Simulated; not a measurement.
**Nudged elastic band run: BFH2O**

Input:

```yaml
crystal:
  periodic: [false, false, false]
  atoms:
    - { symbol: B, position_ang: [0.385088, -0.01479, 0.086397] }
    - { symbol: O, position_ang: [0.571107, -0.11899, 1.41131] }
    - { symbol: H, position_ang: [-0.256726, -0.208931, 1.899776] }
    - { symbol: H, position_ang: [1.331692, 0.102639, -0.646677] }
    - { symbol: F, position_ang: [-0.846261, -0.041327, -0.419204] }
basis:
  gaussian: { orbitals: def2-SVP }
hamiltonian:
  xc: pbe0
  dispersion: d4
neb:
  order_check: false
  images: 5
  f_tol: 0.05
  max_iterations: 60
  final_atoms:
    - { symbol: B, position_ang: [-0.29135865, -0.47310811, -0.89741928] }
    - { symbol: O, position_ang: [0.76910145, 0.3572489, 1.32520275] }
    - { symbol: H, position_ang: [0.5400605, -0.40649531, 1.86832002] }
    - { symbol: H, position_ang: [1.52402641, 0.04140359, 0.81176211] }
    - { symbol: F, position_ang: [-1.35692971, 0.19955193, -0.7762636] }
  initial_path:
    images:
      - { positions_ang: [[0.385088, -0.01479, 0.086397], [0.571107, -0.11899, 1.41131], [-0.256726, -0.208931, 1.899776], [1.331692, 0.102639, -0.646677], [-0.846261, -0.041327, -0.419204]] }
      - { positions_ang: [[0.25680707, -0.01209625, 0.05730308], [0.68852586, -0.0752505, 1.38022553], [-0.16659446, -0.22736217, 1.81941902], [1.35117336, 0.06624192, -0.42540693], [-0.94501184, -0.032932, -0.4999387]] }
      - { positions_ang: [[0.12852615, -0.0094025, 0.02820916], [0.80594473, -0.031511, 1.34914105], [-0.07646293, -0.24579334, 1.73906205], [1.37065473, 0.02984483, -0.20413686], [-1.04376268, -0.02453699, -0.58067341]] }
      - { positions_ang: [[0.00024522, -0.00670875, -0.00088475], [0.92336359, 0.0122285, 1.31805658], [0.01366861, -0.26422451, 1.65870507], [1.39013609, -0.00655225, 0.01713321], [-1.14251351, -0.01614199, -0.66140811]] }
      - { positions_ang: [[-0.09695607, -0.1621752, -0.29972959], [0.87194288, 0.1272353, 1.32043864], [0.18913257, -0.31164811, 1.72857672], [1.4347662, 0.00943303, 0.28200951], [-1.21398558, 0.05575599, -0.69969327]] }
      - { positions_ang: [[-0.19415736, -0.31764166, -0.59857444], [0.82052217, 0.2422421, 1.3228207], [0.36459654, -0.35907171, 1.79844837], [1.4793963, 0.02541831, 0.54688581], [-1.28545765, 0.12765396, -0.73797844]] }
      - { positions_ang: [[-0.29135865, -0.47310811, -0.89741928], [0.76910145, 0.3572489, 1.32520275], [0.5400605, -0.40649531, 1.86832002], [1.52402641, 0.04140359, 0.81176211], [-1.35692971, 0.19955193, -0.7762636]] }
```

Run as:

```bash
$ dft run input.yaml --threads 1 --pin off --max-ram 2048MiB --backend cpu --events-out ev --progress --plain --runs-dir out
```

Output, in part (warnings, iteration lines, the closing report on the highest movable image, with atoms numbered from 0):

```
NEB end point (image 0): max|allowed force component| = 7.526e-3 eV/Å (the criterion of neb.relax_end_points is 1.000e-2)
NEB end point (image 6): max|allowed force component| = 3.000e-2 eV/Å (the criterion of neb.relax_end_points is 1.000e-2)
NEB iter   1: max|band force component| = 7.693e0 eV/Å  barrier→ = 6.6733 eV  barrier← = 2.6344 eV  Δτ_max = 0.2000 Å  (156 SCF iters)
NEB iter   2: max|band force component| = 4.842e0 eV/Å  barrier→ = 5.2675 eV  barrier← = 1.2286 eV  Δτ_max = 0.2000 Å  (144 SCF iters)
NEB iter   3: max|band force component| = 2.125e0 eV/Å  barrier→ = 4.8031 eV  barrier← = 0.7642 eV  Δτ_max = 0.1961 Å  (147 SCF iters)
NEB iter   4: max|band force component| = 1.583e0 eV/Å  barrier→ = 4.6614 eV  barrier← = 0.6225 eV  Δτ_max = 0.1032 Å  (142 SCF iters)
NEB iter   5: max|band force component| = 7.800e-1 eV/Å  barrier→ = 4.6170 eV  barrier← = 0.5780 eV  Δτ_max = 0.1219 Å  (131 SCF iters)
NEB iter   6: max|band force component| = 1.003e0 eV/Å  barrier→ = 4.5425 eV  barrier← = 0.5035 eV  Δτ_max = 0.0602 Å  (129 SCF iters)
NEB iter   7: max|band force component| = 5.852e-1 eV/Å  barrier→ = 4.5849 eV  barrier← = 0.5459 eV  Δτ_max = 0.0610 Å  (128 SCF iters)
NEB iter   8: max|band force component| = 7.945e-1 eV/Å  barrier→ = 4.5965 eV  barrier← = 0.5576 eV  CI = image 4  Δτ_max = 0.0614 Å  (128 SCF iters)
NEB iter   9: max|band force component| = 6.927e-1 eV/Å  barrier→ = 4.6812 eV  barrier← = 0.6422 eV  CI = image 4  Δτ_max = 0.0305 Å  (127 SCF iters)
NEB iter  10: max|band force component| = 5.536e-1 eV/Å  barrier→ = 4.7085 eV  barrier← = 0.6696 eV  CI = image 4  Δτ_max = 0.0615 Å  (123 SCF iters)
NEB iter  11: max|band force component| = 5.715e-1 eV/Å  barrier→ = 4.7448 eV  barrier← = 0.7059 eV  CI = image 4  Δτ_max = 0.0304 Å  (127 SCF iters)
NEB iter  12: max|band force component| = 3.152e-1 eV/Å  barrier→ = 4.7284 eV  barrier← = 0.6895 eV  CI = image 4  Δτ_max = 0.0304 Å  (124 SCF iters)
NEB iter  13: max|band force component| = 4.361e-1 eV/Å  barrier→ = 4.7274 eV  barrier← = 0.6885 eV  CI = image 4  Δτ_max = 0.0152 Å  (125 SCF iters)
NEB iter  14: max|band force component| = 1.886e-1 eV/Å  barrier→ = 4.7263 eV  barrier← = 0.6874 eV  CI = image 4  Δτ_max = 0.0303 Å  (121 SCF iters)
NEB iter  15: max|band force component| = 1.500e-1 eV/Å  barrier→ = 4.7241 eV  barrier← = 0.6852 eV  CI = image 4  Δτ_max = 0.0152 Å  (125 SCF iters)
NEB iter  16: max|band force component| = 8.966e-2 eV/Å  barrier→ = 4.7232 eV  barrier← = 0.6842 eV  CI = image 4  Δτ_max = 0.0159 Å  (127 SCF iters)
NEB iter  17: max|band force component| = 6.777e-2 eV/Å  barrier→ = 4.7224 eV  barrier← = 0.6835 eV  CI = image 4  Δτ_max = 0.0085 Å  (127 SCF iters)
NEB iter  18: max|band force component| = 3.359e-2 eV/Å  barrier→ = 4.7219 eV  barrier← = 0.6830 eV  CI = image 4  Δτ_max = 0.0067 Å  (211 SCF iters)
NEB iter  19: max|band force component| = 1.233e-1 eV/Å  barrier→ = 4.7216 eV  barrier← = 0.6826 eV  CI = image 4  Δτ_max = 0.0092 Å  (27 SCF iters)
NEB iter  20: max|band force component| = 1.079e-1 eV/Å  barrier→ = 4.7217 eV  barrier← = 0.6828 eV  CI = image 4  Δτ_max = 0.0080 Å  (122 SCF iters)
NEB iter  21: max|band force component| = 5.419e-2 eV/Å  barrier→ = 4.7214 eV  barrier← = 0.6825 eV  CI = image 4  Δτ_max = 0.0118 Å  (116 SCF iters)
NEB iter  22: max|band force component| = 1.100e-1 eV/Å  barrier→ = 4.7214 eV  barrier← = 0.6825 eV  CI = image 4  Δτ_max = 0.0022 Å  (111 SCF iters)
NEB iter  23: max|band force component| = 2.094e-2 eV/Å  barrier→ = 4.7214 eV  barrier← = 0.6825 eV  CI = image 4  Δτ_max = 0.0000 Å  (205 SCF iters)
Total energy: -5461.01289624 eV, -200.6885223294 hartree
Atom 0 at     0.145862     0.055462    -0.411789 Å, force     0.000907     0.000073     0.000024 eV/Å
Atom 1 at     0.627129     0.238970     1.075870 Å, force    -0.000149     0.000431     0.000058 eV/Å
Atom 2 at     0.194746    -0.349050     1.733454 Å, force    -0.000071    -0.000169    -0.000211 eV/Å
Atom 3 at     1.376226    -0.206278     0.362902 Å, force    -0.000227    -0.000212    -0.000154 eV/Å
Atom 4 at    -1.159063    -0.020502    -0.428835 Å, force    -0.000460    -0.000122     0.000283 eV/Å
Dipole moment:    -0.010492    -0.219480     0.630800 e Å
```

The run converged. The band force fell under the threshold earlier too, but the program's further tests of the path sent the band on. Neighbouring images differ by up to 2.1 eV, so the band resolves the path poorly. A vibrational analysis at the climbing image gives one clearly imaginary mode, 1388i cm⁻¹: a first-order saddle point. The orbitals stay closed-shell, which can raise the energy where a bond breaks towards radicals; this wasn't checked here.

Final band (atoms are numbered from 1 in the order of the input):

| image | path coordinate (Å) | energy (kJ/mol) | B1–O2 (Å) | B1–H4 (Å) | O2–H4 (Å) |
| --- | --- | --- | --- | --- | --- |
| 0 | 0.00 | 0.0 | 1.34 | 1.20 | 2.21 |
| 1 | 0.42 | 27.6 | 1.34 | 1.20 | 2.11 |
| 2 | 0.85 | 113.7 | 1.35 | 1.20 | 1.91 |
| 3 | 1.27 | 316.4 | 1.42 | 1.26 | 1.52 |
| 4 | 1.69 | 455.5 | 1.57 | 1.48 | 1.13 |
| 5 | 2.36 | 397.0 | 2.21 | 2.17 | 0.97 |
| 6 | 3.02 | 389.7 | 2.60 | 2.55 | 0.97 |

Run time: 83 s on 1 thread of Intel(R) Xeon(R) Platinum 8488C (Sapphire Rapids), on a shared host, peak memory 0.12 GiB.
